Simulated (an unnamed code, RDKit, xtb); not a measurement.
# C5H9P: which of the isomers drawn lies lowest?, part 2 of 2

Which of a sample of isomers of C5H9P is the most stable in the gas at 298.15 K, and what are its properties? The sample is small against all isomers, and the most stable one of this formula need not be in it.

xtb, the unnamed code and PySCF; isolated molecules. Earlier steps stand in the parts before.

## (10) c015a at MP2/def2-TZVPP

input.yaml reads:

```yaml
crystal:
  periodic: [false, false, false]
  atoms:
    - {symbol: C, position_ang: [-1.785077, -0.005124, -2.015924]}
    - {symbol: C, position_ang: [-0.732719, 0.636736, -1.160517]}
    - {symbol: C, position_ang: [0.548352, 0.865120, -1.529886]}
    - {symbol: C, position_ang: [1.474567, 1.465039, -0.505991]}
    - {symbol: C, position_ang: [-1.072606, 1.024965, 0.264258]}
    - {symbol: P, position_ang: [0.377770, 2.041695, 0.929050]}
    - {symbol: H, position_ang: [-1.400682, -0.268316, -3.020464]}
    - {symbol: H, position_ang: [-2.174680, -0.931832, -1.540481]}
    - {symbol: H, position_ang: [-2.660652, 0.667906, -2.144164]}
    - {symbol: H, position_ang: [0.925397, 0.580206, -2.527225]}
    - {symbol: H, position_ang: [2.077319, 2.312928, -0.894665]}
    - {symbol: H, position_ang: [2.208767, 0.715635, -0.130434]}
    - {symbol: H, position_ang: [-0.032989, 3.259455, 0.270575]}
    - {symbol: H, position_ang: [-1.214795, 0.117088, 0.894686]}
    - {symbol: H, position_ang: [-2.020480, 1.599365, 0.341112]}
basis:
  gaussian: {orbitals: def2-TZVPP}
correlation: {method: mp2, frozen_orbitals: {C: 1, P: 5, H: 0}}
```

Run with:

```console
$ dft run input.yaml --threads 4 --pin off --max-ram 7830MiB --events-out events.jsonl --progress --plain --runs-dir runs
```

Output:

```text
Warning: RAYON_NUM_THREADS=4 ignored (pool sized by the plan → 4); use --threads N
Functional definition: HF
  name "HF"
  exchange = exact_x
  correlation = 0
1895 factors; integrals over basis functions are off by at most 1.1e-3 eV
mean field evaluation 1: about -14563.4822 eV, gradient 3.8e1 eV
mean field evaluation 2: about -14563.8692 eV, gradient 3.8e1 eV
mean field evaluation 4: about -14568.3136 eV, gradient 5.2e0 eV
mean field evaluation 8: about -14568.4153 eV, gradient 3.3e-1 eV
mean field -14568.41581283 eV, -535.3794062947 hartree, gradient 4.2e-6 eV, S^2 0.000000; 0 other end points of the search recorded, 0 dependent functions left out
10 core orbitals not correlated: weight in the atoms' cores, before any rotation towards them, 1.000 or more for the frozen orbitals, at most 0.000 for the correlated occupied ones
reference -14568.41581283 eV, -535.3794062947 hartree; 17, 17 occupied and 296, 296 virtual orbitals, 1895 factors
second order -26.90785533 eV of doubles, -0.00000000 eV of singles
Total energy: -14595.32366816 eV, -536.3682517393 hartree
```

It took 7.8 s on 4 threads of Arm Neoverse V1, shared host; peak memory 1.1 GiB.

## (11) c539a at CCSD(T)/def2-SVP

input.yaml reads:

```yaml
crystal:
  periodic: [false, false, false]
  atoms:
    - {symbol: C, position_ang: [-1.319935, 1.449425, -2.929055]}
    - {symbol: C, position_ang: [-0.671667, 1.127564, -1.617267]}
    - {symbol: C, position_ang: [-1.185401, 1.353402, -0.386224]}
    - {symbol: C, position_ang: [-0.387574, 0.867626, 0.796844]}
    - {symbol: C, position_ang: [1.061154, 0.655184, 0.317761]}
    - {symbol: P, position_ang: [1.021034, 0.345457, -1.541498]}
    - {symbol: H, position_ang: [-1.470344, 0.531437, -3.538149]}
    - {symbol: H, position_ang: [-0.684233, 2.124635, -3.540463]}
    - {symbol: H, position_ang: [-2.308844, 1.930488, -2.789432]}
    - {symbol: H, position_ang: [-2.175863, 1.821578, -0.243108]}
    - {symbol: H, position_ang: [-0.826392, -0.091823, 1.162937]}
    - {symbol: H, position_ang: [-0.438404, 1.569116, 1.657726]}
    - {symbol: H, position_ang: [1.596758, -0.153789, 0.852329]}
    - {symbol: H, position_ang: [1.652033, 1.585164, 0.454485]}
    - {symbol: H, position_ang: [0.550838, -1.026972, -1.497963]}
basis:
  gaussian: {orbitals: def2-SVP}
correlation: {method: ccsd_t, frozen_orbitals: {C: 1, P: 5, H: 0}}
```

Run with:

```console
$ dft run input.yaml --threads 4 --pin off --max-ram 7830MiB --events-out events.jsonl --progress --plain --runs-dir runs
```

Output, cut to the lines that bear on the results:

```text
Warning: RAYON_NUM_THREADS=4 ignored (pool sized by the plan → 4); use --threads N
[... 2 set-up lines as earlier in the session ...]
[...]
1364 factors; integrals over basis functions are off by at most 1.2e-3 eV
[...]
mean field -14559.38850932 eV, -535.0476590095 hartree, gradient 2.5e-6 eV, S^2 0.000000; 0 other end points of the search recorded, 0 dependent functions left out; unrestricted orbitals would lower it
10 core orbitals not correlated: weight in the atoms' cores, before any rotation towards them, 1.000 or more for the frozen orbitals, at most 0.000 for the correlated occupied ones
reference -14559.38850932 eV, -535.0476590095 hartree; 17, 17 occupied and 106, 106 virtual orbitals, 1364 factors
second order -21.97816739 eV of doubles, -0.00000000 eV of singles
cycle   1  -23.05749335 eV  change    -1.1e0 eV  update   1.1e-1
[...]
cycle   8  -23.84878008 eV  change    3.8e-6 eV  update   4.2e-5
perturbative correction -0.88553381 eV, -0.0325427673 hartree
Total energy: -14584.12282321 eV, -535.9566282794 hartree
```

Wall time 16 s (4 threads of Arm Neoverse V1, shared host); peak memory 0.93 GiB.

For c015a, c539a, c546a the log finds that unrestricted Hartree-Fock orbitals lie lower, a sign to watch the closed-shell reference there.

## (12) The ranking

Energies in kcal/mol from c015a; G adds the thermal terms to the CCSD(T)/def2-SVP + MP2/def2-TZVPP - MP2/def2-SVP energy. The columns left of the relaxed level are at the tight-binding geometries.

| label | SMILES | spin | GFN2-xTB | HF/STO-3G | r2SCAN-D4/def2-SVP | PBE-D3(BJ)/def2-SVP | HF/def2-SVP | MP2/def2-SVP | CCSD(T)/def2-SVP + MP2/def2-TZVPP - MP2/def2-SVP | G | share at equilibrium | T1 |
| --- | --- | --- | --- | --- | --- | --- | --- | --- | --- | --- | --- | --- |
| c015a | CC1=CC[P@H]C1 | singlet | 0.0 | 0.0 | 0.0 | 0.0 | 0.0 | 0.0 | 0.0 | 0.0 | 95.0 % | 0.010 |
| c539a | CC1=CCC[P@H]1 | singlet | 2.2 | 2.1 | 1.6 | 1.6 | 1.8 | 1.8 | 1.7 | 1.7 | 5.0 % | 0.010 |
| c546a | CC(C)(C)C#P | singlet | 20.3 | 42.4 | 15.2 | 17.7 | 17.1 | 2.8 | 9.9 | 11.6 | < 0.1 % | 0.011 |

Lowest found: c015a, `CC1=CC[P@H]C1`, a singlet. Bond lengths: C1–C2 1.500 Å, C2–C3 1.353 Å, C3–C4 1.505 Å, C2–C5 1.515 Å, C4–P6 1.896 Å, C5–P6 1.892 Å, C1–H7 1.107 Å, C1–H8 1.112 Å, C1–H9 1.112 Å, C3–H10 1.104 Å, C4–H11 1.111 Å, C4–H12 1.114 Å, P6–H13 1.444 Å, C5–H14 1.114 Å, C5–H15 1.111 Å. Some angles: C1–C2–C3 125.5°, C1–C2–C5 119.2°, C3–C2–C5 115.2°, C2–C3–C4 117.7°, C3–C4–P6 106.3°, C2–C5–P6 107.2°, C4–P6–C5 90.8°, C2–C1–H7 112.0°, C2–C1–H8 111.0°, C2–C1–H9 111.0°.

```xyz
15

C    -1.7851   -0.0051   -2.0159
C    -0.7327    0.6367   -1.1605
C     0.5484    0.8651   -1.5299
C     1.4746    1.4650   -0.5060
C    -1.0726    1.0250    0.2643
P     0.3778    2.0417    0.9291
H    -1.4007   -0.2683   -3.0205
H    -2.1747   -0.9318   -1.5405
H    -2.6607    0.6679   -2.1442
H     0.9254    0.5802   -2.5272
H     2.0773    2.3129   -0.8947
H     2.2088    0.7156   -0.1304
H    -0.0330    3.2595    0.2706
H    -1.2148    0.1171    0.8947
H    -2.0205    1.5994    0.3411
```

## (13) What came out

The summary covers parts 1 to 2.

| quantity | value |
| --- | --- |
| lowest structure found | CC1=CC[P@H]C1, singlet |
| next finalist | CC1=CCC[P@H]1, singlet, 1.8 kcal/mol higher in G |
| share at equilibrium, among the finalists | 95.0 % |
| funnel | 31 starts, 30 minima at GFN2-xTB, 9 screening runs, 3 relaxed, 3 ranked |

In words: The lowest structure found is `CC1=CC[P@H]C1`. The margin, 1.8 kcal/mol, is modest. GFN2-xTB, HF/STO-3G, r2SCAN-D4/def2-SVP, PBE-D3(BJ)/def2-SVP, HF/def2-SVP and MP2/def2-SVP already put its bonding pattern lowest among the structures in one piece. Lowest found is not proven lowest: the search is finite, and each finalist counts with one conformer. Only 14 drawn patterns were tried, so whole families of isomers are missing, and the result ranks this sample alone.
